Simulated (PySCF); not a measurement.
Isomers of C3H6O2. Theory: PySCF, TDDFT PBE0/def2-SVPD, vertical, gas phase, core orbitals frozen in the response. Geometries: GFN2-xTB; one conformer of each isolated species. Triplets are in the Tamm–Dancoff approximation. 'Strongest' means the level of largest summed f among the lowest 8 singlets; it needn't be the same kind of state in each.

Problem. Rank by computed LUMO energy, highest first.
A. `CCOC=O`
B. `OC1COC1`
C. `COCC=O`
D. `C1COCO1`

Solution. D (0.69 eV), B (0.50 eV), A (0.04 eV), C (-1.15 eV).

| SMILES | LUMO (eV) | first f ≥ 0.01 (nm) | S1 (eV) | f (strongest) | T1 (eV) | S1 mainly |
| --- | --- | --- | --- | --- | --- | --- |
| C1COCO1 | 0.69 | 173 | 7.17 | 0.05 | 6.97 | H→L (94%) |
| OC1COC1 | 0.50 | 181 | 6.87 | 0.03 | 6.61 | H→L (84%) |
| CCOC=O | 0.04 | 156 | 5.98 | 0.12 | 5.38 | H→L (98%) |
| COCC=O | -1.15 | 169 | 4.10 | 0.07 | 3.48 | H→L (92%) |

H and L stand for HOMO and LUMO.

- `C1COCO1`: Löwdin shares by element: HOMO oxygen 58%, carbon 13% or more, hydrogen 10% or more (atoms not listed hold the other 19%); LUMO carbon 48%, hydrogen 8% or more (atoms not listed hold the other 44%).
- `OC1COC1`: Löwdin shares by element: HOMO oxygen 60% or more, carbon 19% or more, hydrogen 5% or more (atoms not listed hold the other 16%); LUMO oxygen 24% or more, carbon 21% or more, hydrogen 18% or more (atoms not listed hold the other 36%).
- `CCOC=O`: S1 has the pattern of n→π* at C=O.
- `COCC=O`: Löwdin shares by element: HOMO oxygen 60%, carbon 25% or more (atoms not listed hold the other 15%); LUMO carbon 51% or more, oxygen 34% or more, hydrogen 6% or more.

Timing: 4 timed runs behind this (TDDFT PBE0/def2-SVPD; inputs of 11 atoms) took 10 to 16 s of wall time each, on one thread (processor not recorded).
